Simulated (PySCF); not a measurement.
The vertical singlet excitations below were computed for one of the candidates. Method: TDDFT CAM-B3LYP/def2-SVPD, vertical, gas phase, core orbitals frozen in the response in PySCF. Geometries: PBE0-D3(BJ)/def2-SVP, one conformer each.

```json
{"state": "S1", "E (eV)": "4.90", "f": "0.0003"}
{"state": "S2", "E (eV)": "6.47", "f": "0.018"}
{"state": "S3", "E (eV)": "6.81", "f": "0.029"}
{"state": "S4", "E (eV)": "7.20", "f": "0.030"}
{"state": "S5", "E (eV)": "7.46", "f": "0.072"}
{"state": "S6", "E (eV)": "7.66", "f": "0.013"}
{"state": "S7", "E (eV)": "7.96", "f": "0.065"}
{"state": "S8", "E (eV)": "8.28", "f": "0.022"}
{"state": "S9", "E (eV)": "8.40", "f": "0.034"}
{"state": "S10", "E (eV)": "8.47", "f": "0.118"}
```

Question: Which candidate is it? All have the formula C3H5FS.
A. `C=C(F)SC`
B. `C=CSCF`
C. `F[C@@H]1C[C@@H]1S`
D. `C[C@@]1(F)CS1`

Answer: D. Its S1, at 4.90 eV, is the lowest among the candidates; the nearest of the others has S1 at 5.39 eV. S1 is HOMO→LUMO (89%). Löwdin shares by element: HOMO sulfur 75%, carbon 16% or more; LUMO sulfur 53%, carbon 28% or more, hydrogen 6% or more. At the same level the other candidates give, for their lowest levels:
- `F[C@@H]1C[C@@H]1S`: 5.72 eV (f 0.002); 6.20 eV (f 0.032); 7.08 eV (f 0.021); 7.45 eV (f 0.018); 7.79 eV (f 0.011); T1 5.26 eV; HOMO -8.37, LUMO 1.04 eV
- `C=CSCF`: 5.69 eV (f 0.068); 6.01 eV (f 0.147); 6.45 eV (f 0.007); 6.88 eV (f 0.039); 7.34 eV (f 0.027); T1 3.88 eV; HOMO -8.03, LUMO 0.79 eV
- `C=C(F)SC`: 5.39 eV (f 0.072); 6.11 eV (f 0.108); 6.33 eV (f 0.012); 6.95 eV (f 0.008); 7.29 eV (f 0.170); T1 3.95 eV; HOMO -7.98, LUMO 0.76 eV
Triplets come from the Tamm–Dancoff approximation.

Run times: 4 timed runs behind this (TDDFT CAM-B3LYP/def2-SVPD; inputs of 10 atoms) took 23 to 41 s of wall time each, on one thread (processor not recorded).
